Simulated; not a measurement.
**A basis-limit estimate, worked out**

An elementary step of C2H5FOS, closed shell (C₂H₄OS ([CH3][C]([O])[SH]) + HF → C₂H₄OS (C=C(O)S) + HF; bonds formed: H1–F7, O5–H6; bonds broken: H1–C2, H6–F7). “Start” is the structure reached by relaxing down from the saddle towards the reactants; PBE0-D4/def2-TZVP structures. The saddle:

```
10
angstrom
H 0.4315 0.5773 1.2466
C 0.7402 -0.5502 0.5430
C -0.1882 -0.2829 -0.4796
S -1.1577 -1.5415 -1.1569
O -0.4092 0.9224 -0.8784
H -0.0953 1.5257 -0.0711
F 0.2290 1.7633 1.2655
H 0.7445 -1.5523 0.9541
H 1.7326 -0.1414 0.3487
H -2.0275 -0.7202 -1.7716
```

Basis: def2-TZVPP and def2-QZVPP; cores frozen in the correlated methods.

Energies in eV:

| quantity | saddle | start |
| --- | --- | --- |
| Hartree–Fock, triple zeta (X = 3) | -17701.61459 | -17704.05282 |
| Hartree–Fock, quadruple zeta (X = 4) | -17702.22398 | -17704.67092 |
| MP2 correlation, X = 3 | -28.26084 | -27.59051 |
| MP2 correlation, X = 4 | -30.49703 | -29.82006 |
| CCSD(T) correlation, X = 3 | -30.21351 | -29.60323 |

Q: Work out the barrier at the basis limit: extrapolate Hartree–Fock as E(X) = E∞ + A exp(−7.88 √X) and the MP2 correlation as E(X) = E∞ + B X^−2.97 (the exponents that Neese and Valeev fitted for def2-TZVPP and QZVPP), then add CCSD(T) − MP2 in triple zeta.

A: Each step is linear, so take the differences first (saddle − start): Hartree–Fock 2.43823 (X = 3) and 2.44694 (X = 4); MP2 correlation -0.67033 and -0.67697; CCSD(T) correlation -0.61028.
Two points give E∞ = E(4) + w [E(4) − E(3)], with w = 1/(exp(7.88 (2 − √3)) − 1) = 0.1377 for Hartree–Fock and w = 1/((4/3)^2.97 − 1) = 0.7407 for the correlation.
Hartree–Fock: 2.44694 + 0.1377 × 0.00871 = 2.4481 eV.
MP2 correlation: -0.67697 + 0.7407 × (-0.00664) = -0.6819 eV.
CCSD(T) − MP2: -0.61028 − (-0.67033) = 0.0600 eV.
Sum: 2.4481 + (-0.6819) + 0.0600 = 1.8262 eV, or 42.11 kcal/mol. Plain CCSD(T) in triple zeta gives 1.8279 eV, so the larger basis shifts the result by -0.0017 eV.

The T1 diagnostic stays at or below 0.017.

Labels in which every atom is bracketed show which atoms are joined, not bond orders.

For scale, one of the runs: CCSD(T)/def2-TZVPP, 236 basis functions, launched by `dft run in.yaml --threads 4 --pin off --events-out ev --progress --plain --max-ram 9574MiB`. Time: 85 s of wall clock on 4 CPU threads of a Oxide Virtual Turin-like; the host was shared. Peak host memory: 4.6 GiB.
